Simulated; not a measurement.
**AlH2Cl: search for a transition state**

Wanted: the transition state of a 1,1-elimination (form Cl2–H3 and break Al1–Cl2, Al1–H3). The guess is relaxed with those distances held, a saddle search follows, and vibrations and two downhill relaxations check it.

Program: an electronic-structure code, Gaussian basis. Level of theory: PBE0-D4, def2-SVP first, then def2-TZVP. These are calculated values, not measurements.

21 further runs of the same task are left out: 21 set aside as unsound or not needed.

### Step 1. Starting geometry

The guess: 4 atoms, charge 0, spin multiplicity 1.

Atoms are counted from 1 here; the program's logs count them from 0.

Bond lengths: Al1–Cl2 2.603 Å, Al1–H4 1.588 Å. Angles: Cl2–Al1–H4 173.3°.

Geometry (Å):

```mol
AlClH2
  3D, bonds by distance, orders not assigned

  4  2  0  0  0  0  0  0  0  0999 V2000
   -0.4838   -0.2489    0.4471 Al  0  0
    1.2319   -0.5379   -1.4894 Cl  0  0
    0.9132    0.8570   -0.4556 H   0  0
   -1.6613   -0.0702    1.4979 H   0  0
  1  2  8  0
  1  4  8  0
M  END
```

Distances that are to change: Cl2–H3 1.77 Å, Al1–Cl2 2.60 Å, Al1–H3 2.00 Å.

### Step 2. Constrained relaxation of the guess

hold/in.yaml reads:

```yaml
crystal:
  periodic: [false, false, false]
  atoms:
    - {symbol: Al, position_ang: [-0.483800, -0.248900, 0.447100]}
    - {symbol: Cl, position_ang: [1.231900, -0.537900, -1.489400]}
    - {symbol: H, position_ang: [0.913200, 0.857000, -0.455600]}
    - {symbol: H, position_ang: [-1.661300, -0.070200, 1.497900]}
basis:
  gaussian: {orbitals: def2-SVP}
hamiltonian: {xc: pbe0, dispersion: d4}
relax: {f_tol: 0.08, max_steps: 120, escape_saddle: false, constraints: [{distance: [1, 2]}, {distance: [0, 1]}, {distance: [0, 2]}]}
```

No record of the launch command was kept for these runs.

After this run come: Saddle search in the small basis; Saddle search in triple zeta; Checking the order of the point; Relaxing after a step of 0.30 Å one way along the mode; Relaxing after a step of 0.30 Å the other way along the mode.

**Question.** What will these runs give? Wanted: imaginary mode; barrier from the start side; barrier from the end side; energy of the step; pairs that change; zero-point energy at the saddle.

As calculated:

| quantity | value |
| --- | --- |
| imaginary mode | 814i cm⁻¹ |
| barrier from the start side | 3.041 eV |
| barrier from the end side | 0.291 eV |
| energy of the step | +2.750 eV |
| pairs that change | Cl2–H3 formed, Al1–Cl2 broken, Al1–H3 broken |
| zero-point energy at the saddle | 0.282 eV |

What this shows: One imaginary mode, 814i cm⁻¹, makes this a first-order saddle. Going downhill both ways gives the intended start and end. At PBE0-D4/def2-TZVP the electronic barrier is 3.041 eV, about 118 kT at 298 K, and the step runs 2.750 eV uphill. A step off the saddle overshot and began above it in energy, so the link to its end is likely but not proven. The ends are the nearest minima, not always the lowest complexes.

Run times: 97 of the runs behind this (inputs of 2 to 4 atoms) took 0.15 to 11 s of wall time each (median 0.7 s), on 2 threads (processor not recorded). Of these: PBE0-D4/def2-TZVP relaxation (2 runs, 2 atoms), 0.2 to 0.65 s each; PBE0-D4/def2-SVP (4 atoms), 3.4 s; PBE0-D4/def2-TZVP (2 runs, 4 atoms), 6.5 to 7.5 s each; PBE0-D4/def2-TZVP vibrational analysis (5 runs, 2 to 4 atoms), 1.4 to 11 s each. The times give a sense of scale, and aren't a controlled comparison. The program was a development build.
